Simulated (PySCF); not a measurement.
# Substituent chemical shifts

Parent skeleton `[N:1]#[C:2][c:3]1[cH:4][cH:5][cH:6][cH:7][cH:8]1`; one hydrogen on atom 4 is replaced by X. Hydrogens on one atom are averaged.

- geometry from GFN2-xTB
- PBE0/pcSseg-1 with gauge-including orbitals
- code: PySCF 2.14.0 with density-fitted response routines
- no solvent model, one computed conformer, non-relativistic

References, each an isolated molecule treated in the same way: $^{15}$N against NH3; TMS for $^{13}$C and $^{1}$H.

Parent (X = H): N1 316.5, C2 124.5, C3 117.8, C4 140.0, C5 134.5, C6 137.7, C7 134.5, C8 140.0, H(C5) 7.78 ppm. Effects are Δδ = δ(X) − δ(H), positive for deshielding.

(1) Give Δδ (ppm) for X = N=CH2, F, CH2F, Cl, NH2.

(2) Which position responds most, and to which substituents?

## Answers

(1) 
```tsv
X	SMILES	N1	C2	C3	C4	C5	C6	C7	C8	H(C5)
N=CH2	C=Nc1ccccc1C#N	+2.2	-0.9	-15.8	+20.0	-6.2	+0.7	-5.2	+0.8	-0.36
F	N#Cc1ccccc1F	+11.2	-5.0	-11.1	+35.0	-11.7	+2.1	-4.9	+2.0	-0.28
CH2F	N#Cc1ccccc1CF	+10.7	-2.5	-6.3	+10.7	-5.1	+0.9	-1.8	+0.5	+0.23
Cl	N#Cc1ccccc1Cl	+11.4	-3.2	+0.9	+11.4	+1.4	+0.6	-2.5	+1.5	-0.03
NH2	N#Cc1ccccc1N	+6.2	-1.7	-20.8	+15.5	-18.0	+1.8	-13.2	+1.0	-1.01
```

(2) C4: from +10.7 ppm with CH2F to +35.0 ppm with F.

Experimental scales use liquid or dissolved standards, which lie at an offset from isolated NH3 (liquid NH3: subtract about 20 ppm). Unscaled 15N shifts of sp2 nitrogen come out 20 to 40 ppm too high even then.

Timing: 6 timed runs behind this (PBE0/pcSseg-1 NMR shielding; inputs of 13 to 16 atoms) took 17 to 44 s of wall time each (median 35 s), on one thread of Arm Neoverse V1 or Intel Xeon Platinum 8259CL (where recorded). Some hosts were shared with other jobs, which can slow a run.
